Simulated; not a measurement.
The structure below was handed to an optimiser as a first guess. Propyne (intended: SMILES C#CC), all coordinates scaled by 0.88.

```xyz
7

C     -0.8251    -0.0833    -0.1107
C      0.4270     0.0531     0.0615
C      1.4666     0.1532     0.1929
H     -0.9996    -0.8644    -0.6398
H     -1.1796     0.6842    -0.5631
H     -1.2667    -0.1772     0.7360
H      2.3774     0.2344     0.3232
```
Charge 0, spin multiplicity 1.

Method: PBE-D3(BJ)/def2-TZVP, restricted.

After 7 energy evaluations the energy has fallen by 102.2 kcal/mol and the intended bonds are there. The end point (C3v): minimum.

Final geometry:
```xyz
7

C     -0.9387    -0.0961    -0.1271
C      0.4938     0.0505     0.0669
C      1.6879     0.1727     0.2285
H     -1.1668    -0.9860    -0.7328
H     -1.3595     0.7798    -0.6435
H     -1.4596    -0.2016     0.8363
H      2.7430     0.2807     0.3716
```

Bonds are judged by distance (1.2 times the sum of covalent radii, 1.32 for bridging hydrogen, 1.5 where pieces are held stiffly; atoms across a flat four-ring of two O, N, S or halogen bridges, and doubly bridged s-block atoms, are not joined).
